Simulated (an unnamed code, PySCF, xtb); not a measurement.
Dimer: H2O (SMILES O) (first 3 atoms) with CH5N (SMILES CN); geometry from B3LYP-D3(BJ)/def2-TZVP.
(charge 0, multiplicity 1):
```csv
atom,x (Å),y (Å),z (Å)
O,0.0363,0.4871,0.4608
H,-0.3013,0.5275,1.3802
H,-0.5208,-0.1525,0.0081
C,0.3512,-0.3833,3.8232
N,-0.5836,0.6038,3.2717
H,1.3349,-0.2235,3.3823
H,0.0244,-1.3830,3.5359
H,0.4481,-0.3528,4.9143
H,-0.3037,1.5452,3.5220
H,-1.5180,0.4652,3.6374
```

Counterpoise-corrected where a basis set is named; no monomer relaxation. Rows marked so take none.

Rows in 6-31G* carry no dispersion term and start afresh at each structure (6-31G* with six Cartesian d functions).

Run with the unnamed code; PySCF for 6-31G* rows, the dispersion terms; xtb for the GFN methods. Each number belongs to the level named beside it.

**Question.** One of these levels gives -9.48 kcal/mol for the interaction energy. Which one is it?
A) B3LYP-D3(BJ)/def2-TZVPPD
B) M06-2X/6-31G* (no counterpoise)
C) GFN1-xTB

**Answer.** B, M06-2X/6-31G* (no counterpoise). The others give -6.21 (GFN1-xTB), -7.79 (B3LYP-D3(BJ)/def2-TZVPPD)
